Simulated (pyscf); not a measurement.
Addition across a multiple bond or ene-type step: `[O]=[Ru](=[O])(=[O])=[O]` + `[CH4]` → `[CH3][O][Ru](=[O])(=[O])[OH]` [singlet]

Gas phase, singlet surface, charge 0. Bonds broken: C6–H7. Bonds formed: O3–H7, O5–C6. Single points on ωB97X-D3(BJ)/def2-SVP structures (PySCF, gas phase).

Transition state (Å):

```xyz
10

O      2.4295     1.1678    -1.0179
Ru     1.7184    -0.1629    -0.3379
O      1.3876     0.0992     1.3536
O      2.3737    -1.6614    -0.5913
O      0.0419    -0.1774    -0.6575
C     -1.1602     0.1227     1.1493
H      0.1413     0.1197     1.3218
H     -1.2120     0.2887     2.2413
H     -1.5703     0.9715     0.5973
H     -1.6118    -0.8318     0.8694
```

One imaginary mode, 1351i cm⁻¹; descent along it reached the two sides named, in the forms told below.

| bond | change | reactant side (Å) | saddle | product side |
|---|---|---|---|---|
| C6–H7 | breaks | 1.100 | 1.313 | 2.499 |
| O3–H7 | forms | 2.565 | 1.247 | 0.966 |
| O5–C6 | forms | 3.2 | 2.191 | 1.407 |

Electronic energies relative to the separated reactants (eV):

| level | barrier | reaction energy | reverse barrier |
|---|---|---|---|
| ωB97X-D3(BJ)/def2-TZVP | 1.40 | -2.08 | 3.48 |
| PBE/def2-TZVP | 1.18 | -0.62 | 1.80 |
| r²SCAN/def2-TZVP | 1.23 | -0.86 | 2.09 |
| B3LYP-D3(BJ)/def2-TZVP | 1.22 | -1.52 | 2.74 |
| PBE0-D3(BJ)/def2-TZVP | 1.19 | -1.67 | 2.87 |
| M06-2X/def2-TZVP | 1.19 | -2.55 | 3.73 |
| ωB97M-D3(BJ)/def2-TZVP | 1.34 | -2.12 | 3.46 |

With ωB97M-D3(BJ)/def2-TZVP energies and thermal terms (ideal gas, 1 atm, RRHO with modes under 100 cm⁻¹ raised to 100, one conformer, R ln 2 for chiral ones without a mode under 150 cm⁻¹), in eV:

| T (K) | ΔH‡ | ΔG‡ | ΔH | ΔG |
|---|---|---|---|---|
| 298 | 1.25 | 1.62 | -2.00 | -1.66 |
| 600 | 1.27 | 1.99 | -1.97 | -1.33 |
| 900 | 1.32 | 2.34 | -1.92 | -1.03 |
| 1200 | 1.36 | 2.67 | -1.88 | -0.74 |

On the product side the descent ends in another minimum, of other shape or electronic state, 0.39 eV over the lowest minimum found and 3.09 eV under the saddle at ωB97X-D3(BJ). The other spin state of H₃C–O–Ru(=O)(=O)–OH [singlet] is not in these data. This is the saddle that the search found; another between the same sides may lie lower. Elements past Kr carry the def2 core potentials, without spin-orbit coupling.
